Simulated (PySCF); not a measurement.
# HCl (HCl): NMR shifts at several levels of theory

How much do the NMR shifts of HCl (HCl) (`Cl`) depend on the level of theory, and what does each level cost?

The runs use PySCF 2.14.0, with density-fitted response routines of our own; the level of theory stands in each step. All values are computed, except where a source is named. Atoms are numbered from 0 throughout.

### 1 The molecule as given

2 atoms, charge 0, multiplicity 1; geometry from: GFN2-xTB.

Bonds of the start (Å): Cl0–H1 1.28.

### 2 Geometry optimisation at PBE0-D3(BJ)/def2-SVP

The job: settings as JSON, then the geometry in Å.

```
{"job": {"xc": "PBE0", "basis": "def2-SVP", "d3": "d3bj", "grid": 1, "kind": "geom"}, "charge": 0, "multiplicity": 1}
Cl     0.641340    -0.005510    -0.006020
H     -0.635830     0.008040    -0.022280
```

The log of the run:

```text
step   0  E = -460.50235980  max force = 0.005127
step   1  E = -460.50239726  max force = 0.000365
step   2  E = -460.50239747  max force = 0.000006
optimisation converged
```

Run time: 0.8 s. Hardware: 1 thread, shared host.

Relaxation path:

```tsv
step	energy from step 0 (eV)	largest force component (eV/Å)
0	0.0000	0.2636
1	-0.0010	0.0188
2	-0.0010	0.0003
```

The bond:

```tsv
bond	before (Å)	after (Å)	change (Å)
Cl0–H1	1.277	1.285	+0.008
```

The next job starts from the end point, and lists it.

```tsv
at the end point	value
point group (found at 0.08 Å tolerance)	C∞v
rotational constants (GHz, main isotopes)	312.3, 312.3
dipole moment (D)	1.38
```

### 3 NMR shieldings: PBE/pcSseg-2

The job: settings as JSON, then the geometry in Å.

```
{"job": {"kind": "nmr", "xc": "PBE", "basis": "pcSseg-2", "pop": false}, "charge": 0, "multiplicity": 1}
Cl     0.645278    -0.005613    -0.005897
H     -0.639768     0.008143    -0.022403
```

With the program's defaults for keys left out, this is: GIAO PBE/pcSseg-2 NMR shielding, non-relativistic, gas phase.

The log of the run:

```text
coarse grid: 2248 points
cycle   1  E = -460.6218565098  dE = -2.972e-02  |g| = 1.978e-01  |ddm| = 8.104e-01
cycle   2  E = -460.6159036126  dE =  5.953e-03  |g| = 2.634e-01  |ddm| = 4.366e-01
cycle   3  E = -460.6336696440  dE = -1.777e-02  |g| = 2.338e-02  |ddm| = 2.423e-01
cycle   4  E = -460.6337242413  dE = -5.460e-05  |g| = 8.065e-03  |ddm| = 1.659e-02
cycle   5  E = -460.6337383308  dE = -1.409e-05  |g| = 1.293e-03  |ddm| = 6.466e-03
cycle   6  E = -460.6337387480  dE = -4.172e-07  |g| = 4.854e-05  |ddm| = 1.057e-03
final grid: 17120 points
cycle   7  E = -460.6384562518  dE = -1.499e-05  |g| = 4.393e-03  |ddm| = 5.820e-03
cycle   8  E = -460.6384558680  dE =  3.837e-07  |g| = 3.321e-03  |ddm| = 4.176e-03
cycle   9  E = -460.6384573196  dE = -1.452e-06  |g| = 7.587e-04  |ddm| = 3.010e-03
cycle  10  E = -460.6384574704  dE = -1.508e-07  |g| = 1.023e-04  |ddm| = 7.367e-04
cycle  11  E = -460.6384574729  dE = -2.514e-09  |g| = 1.265e-05  |ddm| = 8.146e-05
cycle  12  E = -460.6384574729  dE = -3.757e-11  |g| = 6.022e-07  |ddm| = 9.702e-06
converged SCF energy = -460.6384574729

GIAO shielding tensors (ppm)
atom      isotropic    diamagn.    paramagn.     s11        s22        s33       span
  0 Cl     933.939    1146.501    -212.562    826.540    826.540   1148.736    322.196
  1 H       30.882      29.225       1.657     23.892     23.892     44.863     20.971
```

Run time: 0.7 s. Hardware: 1 thread, shared host.

The references, computed at this level on geometries of the same kind, shield at (ppm): ¹H TMS 31.18, ³⁵Cl HCl 934. Their shielding less the atom's gives the shift. The references are single molecules in the gas phase. This molecule is itself the reference for ³⁵Cl, where its shift is zero by definition.

```tsv
atoms	environment	σ (ppm)	δ (ppm)
H1	hydrogen on a chlorine	30.88	0.30
Cl0	chlorine bonded to H	934	0
```

### 4 Shielding tensors: KT2/pcSseg-2

The job: settings as JSON, then the geometry in Å.

```
{"job": {"kind": "nmr", "xc": "KT2", "basis": "pcSseg-2", "pop": false}, "charge": 0, "multiplicity": 1}
Cl     0.645278    -0.005613    -0.005897
H     -0.639768     0.008143    -0.022403
```

Method: GIAO KT2/pcSseg-2 NMR shielding, non-relativistic, gas phase.

The log of the run:

```text
coarse grid: 2248 points
cycle   1  E = -464.1887321359  dE = -2.157e-02  |g| = 2.570e-01  |ddm| = 8.127e-01
cycle   2  E = -464.1809319051  dE =  7.800e-03  |g| = 3.222e-01  |ddm| = 5.059e-01
cycle   3  E = -464.2044592354  dE = -2.353e-02  |g| = 1.982e-02  |ddm| = 2.906e-01
cycle   4  E = -464.2045376807  dE = -7.845e-05  |g| = 5.547e-03  |ddm| = 1.814e-02
cycle   5  E = -464.2045453864  dE = -7.706e-06  |g| = 8.716e-04  |ddm| = 4.639e-03
final grid: 17120 points
cycle   6  E = -464.2050674142  dE = -7.850e-05  |g| = 1.717e-02  |ddm| = 2.263e-02
cycle   7  E = -464.2050586594  dE =  8.755e-06  |g| = 1.394e-02  |ddm| = 1.905e-02
cycle   8  E = -464.2050897159  dE = -3.106e-05  |g| = 2.793e-03  |ddm| = 1.319e-02
cycle   9  E = -464.2050918573  dE = -2.141e-06  |g| = 3.774e-04  |ddm| = 2.695e-03
cycle  10  E = -464.2050918911  dE = -3.385e-08  |g| = 1.304e-05  |ddm| = 2.917e-04
cycle  11  E = -464.2050918912  dE = -4.195e-11  |g| = 1.889e-06  |ddm| = 1.168e-05
converged SCF energy = -464.2050918912

GIAO shielding tensors (ppm)
atom      isotropic    diamagn.    paramagn.     s11        s22        s33       span
  0 Cl     942.535    1148.601    -206.066    838.357    838.357   1150.892    312.535
  1 H       30.848      29.276       1.572     23.832     23.832     44.881     21.049
```

Run time: 0.7 s. Hardware: 1 thread, shared host.

In short: δ Cl0 0, H1 0.33 ppm.

### 5 Shielding tensors: KT3/pcSseg-2

The job: settings as JSON, then the geometry in Å.

```
{"job": {"kind": "nmr", "xc": "KT3", "basis": "pcSseg-2", "pop": false}, "charge": 0, "multiplicity": 1}
Cl     0.645278    -0.005613    -0.005897
H     -0.639768     0.008143    -0.022403
```

Level: GIAO KT3/pcSseg-2 NMR shielding, non-relativistic, gas phase.

The log of the run:

```text
coarse grid: 2248 points
cycle   1  E = -463.8857094747  dE = -2.171e-02  |g| = 2.686e-01  |ddm| = 8.309e-01
cycle   2  E = -463.8772437095  dE =  8.466e-03  |g| = 3.344e-01  |ddm| = 5.452e-01
cycle   3  E = -463.9033043721  dE = -2.606e-02  |g| = 2.139e-02  |ddm| = 3.067e-01
cycle   4  E = -463.9033976991  dE = -9.333e-05  |g| = 5.862e-03  |ddm| = 1.928e-02
cycle   5  E = -463.9034062542  dE = -8.555e-06  |g| = 8.682e-04  |ddm| = 4.866e-03
final grid: 17120 points
cycle   6  E = -463.9037806475  dE = -7.883e-05  |g| = 2.072e-02  |ddm| = 2.993e-02
cycle   7  E = -463.9037666132  dE =  1.403e-05  |g| = 1.767e-02  |ddm| = 2.534e-02
cycle   8  E = -463.9038199771  dE = -5.336e-05  |g| = 3.054e-03  |ddm| = 1.667e-02
cycle   9  E = -463.9038226001  dE = -2.623e-06  |g| = 4.722e-04  |ddm| = 2.920e-03
cycle  10  E = -463.9038226532  dE = -5.309e-08  |g| = 4.288e-06  |ddm| = 3.635e-04
cycle  11  E = -463.9038226532  dE = -3.638e-12  |g| = 1.504e-06  |ddm| = 5.183e-06
converged SCF energy = -463.9038226532

GIAO shielding tensors (ppm)
atom      isotropic    diamagn.    paramagn.     s11        s22        s33       span
  0 Cl     937.433    1148.585    -211.152    830.654    830.654   1150.991    320.336
  1 H       31.017      29.477       1.540     24.031     24.031     44.989     20.959
```

Run time: 0.7 s. Hardware: 1 thread, shared host.

This run: δ Cl0 0, H1 0.34 ppm.

### 6 NMR shieldings: B3LYP/pcSseg-2

The job: settings as JSON, then the geometry in Å.

```
{"job": {"kind": "nmr", "xc": "B3LYP", "basis": "pcSseg-2", "pop": false}, "charge": 0, "multiplicity": 1}
Cl     0.645278    -0.005613    -0.005897
H     -0.639768     0.008143    -0.022403
```

With the program's defaults for keys left out, this is: GIAO B3LYP/pcSseg-2 NMR shielding, non-relativistic, gas phase.

The log of the run:

```text
coarse grid: 2248 points
cycle   1  E = -460.8340807655  dE = -4.378e-02  |g| = 1.945e-01  |ddm| = 7.893e-01
cycle   2  E = -460.8349761092  dE = -8.953e-04  |g| = 2.114e-01  |ddm| = 3.843e-01
cycle   3  E = -460.8460113357  dE = -1.104e-02  |g| = 1.588e-02  |ddm| = 1.868e-01
cycle   4  E = -460.8460314590  dE = -2.012e-05  |g| = 1.612e-03  |ddm| = 6.404e-03
cycle   5  E = -460.8460318371  dE = -3.781e-07  |g| = 1.046e-03  |ddm| = 1.816e-03
final grid: 17120 points
cycle   6  E = -460.8470999603  dE = -4.771e-06  |g| = 1.383e-03  |ddm| = 5.316e-03
cycle   7  E = -460.8471000964  dE = -1.361e-07  |g| = 1.155e-03  |ddm| = 1.912e-03
cycle   8  E = -460.8471003651  dE = -2.687e-07  |g| = 7.296e-05  |ddm| = 8.830e-04
cycle   9  E = -460.8471003652  dE = -1.305e-10  |g| = 1.386e-05  |ddm| = 1.903e-05
converged SCF energy = -460.8471003652

GIAO shielding tensors (ppm)
atom      isotropic    diamagn.    paramagn.     s11        s22        s33       span
  0 Cl     927.307    1146.575    -219.267    816.462    816.462   1148.998    332.536
  1 H       30.823      29.227       1.595     23.806     23.806     44.855     21.049
```

Wall time 0.6 s (1 thread, shared host).

This run: δ Cl0 0, H1 0.57 ppm.

### 7 Shielding tensors: mPW1PW91/pcSseg-2

The job: settings as JSON, then the geometry in Å.

```
{"job": {"kind": "nmr", "xc": "mPW1PW91", "basis": "pcSseg-2", "pop": false}, "charge": 0, "multiplicity": 1}
Cl     0.645278    -0.005613    -0.005897
H     -0.639768     0.008143    -0.022403
```

Level: GIAO mPW1PW91/pcSseg-2 NMR shielding, non-relativistic, gas phase.

The log of the run:

```text
coarse grid: 2248 points
cycle   1  E = -460.8350107607  dE = -4.812e-02  |g| = 1.963e-01  |ddm| = 7.956e-01
cycle   2  E = -460.8379841140  dE = -2.973e-03  |g| = 1.941e-01  |ddm| = 3.685e-01
cycle   3  E = -460.8471909511  dE = -9.207e-03  |g| = 1.484e-02  |ddm| = 1.678e-01
cycle   4  E = -460.8472082454  dE = -1.729e-05  |g| = 1.923e-03  |ddm| = 6.434e-03
cycle   5  E = -460.8472088604  dE = -6.150e-07  |g| = 1.105e-03  |ddm| = 2.024e-03
final grid: 17120 points
cycle   6  E = -460.8498999315  dE = -7.188e-06  |g| = 2.612e-03  |ddm| = 4.411e-03
cycle   7  E = -460.8499000198  dE = -8.828e-08  |g| = 1.673e-03  |ddm| = 2.310e-03
cycle   8  E = -460.8499004428  dE = -4.230e-07  |g| = 2.712e-04  |ddm| = 1.356e-03
cycle   9  E = -460.8499004615  dE = -1.875e-08  |g| = 1.104e-05  |ddm| = 2.410e-04
cycle  10  E = -460.8499004616  dE = -2.109e-11  |g| = 4.953e-06  |ddm| = 9.517e-06
converged SCF energy = -460.8499004616

GIAO shielding tensors (ppm)
atom      isotropic    diamagn.    paramagn.     s11        s22        s33       span
  0 Cl     937.514    1146.629    -209.115    831.770    831.770   1149.001    317.231
  1 H       30.564      29.066       1.498     23.443     23.443     44.805     21.362
```

Wall time 0.5 s (1 thread, shared host).

This run: δ Cl0 0, H1 0.73 ppm.

### 8 Nuclear shieldings: WP04/pcSseg-2

The job: settings as JSON, then the geometry in Å.

```
{"job": {"kind": "nmr", "xc": "WP04", "basis": "pcSseg-2", "pop": false}, "charge": 0, "multiplicity": 1}
Cl     0.645278    -0.005613    -0.005897
H     -0.639768     0.008143    -0.022403
```

With the program's defaults for keys left out, this is: GIAO WP04/pcSseg-2 NMR shielding, non-relativistic, gas phase.

The log of the run:

```text
coarse grid: 2248 points
cycle   1  E = -465.0549144258  dE = -3.426e-02  |g| = 3.589e-01  |ddm| = 8.658e-01
cycle   2  E = -465.0524493796  dE =  2.465e-03  |g| = 3.844e-01  |ddm| = 6.224e-01
cycle   3  E = -465.0822300080  dE = -2.978e-02  |g| = 2.114e-02  |ddm| = 3.211e-01
cycle   4  E = -465.0823125373  dE = -8.253e-05  |g| = 5.971e-03  |ddm| = 1.801e-02
cycle   5  E = -465.0823210796  dE = -8.542e-06  |g| = 6.364e-04  |ddm| = 4.274e-03
final grid: 17120 points
cycle   6  E = -465.0844776967  dE = -9.351e-06  |g| = 1.846e-03  |ddm| = 5.402e-03
cycle   7  E = -465.0844777063  dE = -9.656e-09  |g| = 1.124e-03  |ddm| = 1.387e-03
cycle   8  E = -465.0844779214  dE = -2.151e-07  |g| = 3.266e-04  |ddm| = 9.859e-04
cycle   9  E = -465.0844779484  dE = -2.697e-08  |g| = 2.150e-05  |ddm| = 2.794e-04
cycle  10  E = -465.0844779485  dE = -8.345e-11  |g| = 1.168e-05  |ddm| = 2.722e-05
converged SCF energy = -465.0844779485

GIAO shielding tensors (ppm)
atom      isotropic    diamagn.    paramagn.     s11        s22        s33       span
  0 Cl     900.482    1150.449    -249.967    774.196    774.196   1153.055    378.859
  1 H       31.210      29.321       1.889     24.375     24.375     44.881     20.505
```

Run time: 0.6 s. Hardware: 1 thread, shared host.

Key values: δ Cl0 0, H1 0.40 ppm.

(Part 1 of 2 ends here.)
